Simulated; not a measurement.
**Volume per atom (Å³) in related cells**

A. La (P6₃/mmc)
B. Yb (fcc, Fm-3m)

Computed with an electronic-structure code (plane waves, PAW), its PAW set soft_1. Each column's cells are at rest at that level. The structures are the rest points that the relaxations reached, not proven lowest.

```json
[
 {"cell": "A", "PBE": "37.26"},
 {"cell": "B", "PBE": "35.85"}
]
```

With PBE the value of A exceeds that of B by 1.41 Å³.

The program is a quantum-chemistry and plane-wave code.
